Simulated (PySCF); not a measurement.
## Peak assignment

Molfile (atoms numbered from 1):
```
C4H4O2
     RDKit          3D

 10 10  0  0  0  0  0  0  0  0999 V2000
    1.5908   -0.7589    0.2946 C   0  0  0  0  0  0  0  0  0  0  0  0
    0.4595   -0.0992    0.1786 C   0  0  0  0  0  0  0  0  0  0  0  0
   -0.8311   -0.1548   -0.5828 C   0  0  0  0  0  0  0  0  0  0  0  0
   -1.1322    1.1033    0.2151 C   0  0  0  0  0  0  0  0  0  0  0  0
   -1.9890    1.9027    0.3424 O   0  0  0  0  0  0  0  0  0  0  0  0
    0.0871    1.0588    0.8722 O   0  0  0  0  0  0  0  0  0  0  0  0
    2.3611   -0.4292    0.9785 H   0  0  0  0  0  0  0  0  0  0  0  0
    1.7594   -1.6449   -0.3010 H   0  0  0  0  0  0  0  0  0  0  0  0
   -0.7740   -0.0055   -1.6608 H   0  0  0  0  0  0  0  0  0  0  0  0
   -1.4900   -0.9930   -0.3543 H   0  0  0  0  0  0  0  0  0  0  0  0
  1  2  2  0
  2  3  1  0
  3  4  1  0
  4  5  2  0
  4  6  1  0
  6  2  1  0
  1  7  1  0
  1  8  1  0
  3  9  1  0
  3 10  1  0
M  END
```

- NMR shieldings at PBE0/pcSseg-2/GIAO
- PBE0-D3(BJ)/def2-TZVP structure
- code: PySCF 2.14
- in vacuum, one conformer, non-relativistic, equivalent nuclei averaged

References, each an isolated molecule treated in the same way: ¹³C, ¹H vs TMS.

Task: Assign these signals to the numbered atoms. ¹³C{¹H} NMR (computed): δ 173.6 (C), 163.0 (C), 92.5 (CH2), 44.7 (CH2).

Result: 
```tsv
δ (ppm)	atoms	environment	reason
173.6	C4	ester carbonyl carbon	it is a carbonyl in resonance with an O or N lone pair, the region of acids, esters and amides
163.0	C2	alkene carbon bearing oxygen	an sp2 carbon further deshielded by the attached heteroatom
92.5	C1	β carbon of an enol-ether or enamine type C=C	the O or N lone pair pushes π density onto this β carbon and shields it
44.7	C3	sp3 CH2 α to a carbonyl	α to the electron-withdrawing carbonyl group
```

Task: Assign these signals to the numbered atoms. ¹H NMR (600 MHz, computed): δ 5.08 (br s, 1H), 4.58 (br s, 1H), 3.68 (s, 2H).

Result: 
5.08 → H7, hydrogen on a β carbon of an enol-ether or enamine type C=C: lone-pair donation from O or N shields it, upfield of ordinary alkene protons
4.58 → H8, hydrogen on a β carbon of an enol-ether or enamine type C=C
3.68 → H9/H10, hydrogen on an sp3 CH2 α to a carbonyl

Shifts are as computed. Against solution values, carbons near 30 ppm lie about +3 ppm off and those near 130 ppm about +9 ppm. Of 1211 compounds with measured shifts, 218 miss one by over three times the rms of a fit or turn the order of signals round; such compounds aren't used in these exercises. No couplings were computed; multiplicities are counted from neighbouring protons, with m where these are inequivalent, close in shift, in a saturated or five-membered ring or joined by F or P, and br s for small geminal =CH2 splittings.

The PBE0/pcSseg-2 NMR shielding run behind this (10 atoms in its input) took 26 s of wall time on one thread of Arm Neoverse V1, with a peak memory of 1.1 GiB. The host was shared with other jobs.
